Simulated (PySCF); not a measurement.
ethylene (C2H4), singlet, at a GFN2-xTB geometry. Base run: HF/6-31G run with PySCF.

The PySCF input:
```python
from pyscf import gto, scf

mol = gto.M(
    atom='''
C    -0.01328681   -0.00656652    0.65800535
C     0.01328681    0.00656652   -0.65800535
H    -0.02089650    0.90169144    1.23822259
H    -0.02873771   -0.92622134    1.21982272
H     0.02873771    0.92622134   -1.21982272
H     0.02089650   -0.90169144   -1.23822259
''',
    basis='6-31g',
    verbose=4,
)

mf = scf.RHF(mol)
mf.kernel()
```

Variants of this job, named by their change:

```csv
change,ΔE vs base (eV),<S^2>,SCF cycles
base,0.00,0.000,7
charge = 1; multiplicity = 4,16.11,3.760,9
charge = 1; multiplicity = 4; reference = restricted open-shell,16.25,3.750,7
charge = 2; multiplicity = 1,(withheld),0.000,7
charge = -1; multiplicity = 2,3.97,0.760,9
charge = 0; multiplicity = 3; reference = restricted open-shell,3.70,2.000,7
charge = 0; multiplicity = 3,(withheld),(withheld),9
charge = 0; multiplicity = 5; reference = restricted open-shell,15.92,6.000,7
charge = 1; multiplicity = 2,9.05,0.754,9
charge = 0; multiplicity = 5,15.81,6.010,9
charge = -1; multiplicity = 2; reference = restricted open-shell,(withheld),0.750,7
reference = unrestricted,0.00,0.000,9
```

Question: Complete the blanks.

Answer: 
- charge = 2; multiplicity = 1, ΔE vs base (eV): 28.43
- charge = 0; multiplicity = 3, ΔE vs base (eV): 3.55
- charge = 0; multiplicity = 3, <S^2>: 2.018
- charge = -1; multiplicity = 2; reference = restricted open-shell, ΔE vs base (eV): 4.05

Open shells are given as the SCF converged; they aren't shown to be the lowest states, and a large step between rows can be another state.

All states are at the same geometry, so the differences are vertical. Another spin state of an ion may lie lower. Anions depend strongly on diffuse functions, and one that lies above the neutral species isn't bound at this level. A row whose <S^2> is well above S(S+1) is a mixture of spin states.
